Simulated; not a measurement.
Ideal-gas functions of H2MgO, SMILES `[OH][MgH]` at 400 K and 1 bar, from a frequency run at PBE0-D4/def2-TZVP.

Molar mass 42.32 g/mol, point group C∞v (symmetry number 1), electronic degeneracy 1, moments of inertia 39.703 u Å². Harmonic wavenumbers (cm⁻¹, unscaled): 123, 123, 336, 336, 778, 1656, 4087.

Use S(trans) = R[1.5 ln M + 2.5 ln T − 1.1517]; rotational temperatures θ = 24.2544 K / I; S(rot) = R[ln(T/σθ) + 1]; for each mode x = 1.438777 ν̃/T, S = R[x/(eˣ − 1) − ln(1 − e⁻ˣ)] and H = RT x/(eˣ − 1); 1 cm⁻¹ = 0.0119627 kJ/mol; R = 8.31446 J/(mol·K).

Question: By hand: the entropy, in J/(mol·K).

Answer: Translation 161.7. Rotation: θ = 0.6109 K, giving 62.2. Vibration, mode by mode: 15.16, 15.16, 7.23, 7.23, 2.03, 0.15, 0.00, in all 47.0. Electronic 0.0. Sum 270.9 J/(mol·K).

Question: By hand: H − E and G − E in kJ/mol, counted from the electronic energy.

Answer: Zero-point energy ½ × 7439 × 0.0119627 = 44.5; thermal vibration 9.4; translation, rotation and pV give 3.5 RT = 11.6. H − E = 65.5 kJ/mol, and G − E = 65.5 − 400 × 270.9/1000 = -42.9 kJ/mol.

Vibration gives 17 % of the entropy, 30.3 J/(mol·K) of it from the modes under 150 cm⁻¹: soft modes count most, and the harmonic formula is weakest for them.

Wall times of runs on this molecule (4 atoms): PBE0-D4/def2-TZVP vibrational analysis, 4.2 s; PBE0-D4/def2-TZVP relaxation, 4.4 s. They ran on 4 threads of Arm Neoverse V1. The hosts were shared, so the times are rough. The program was a development build.
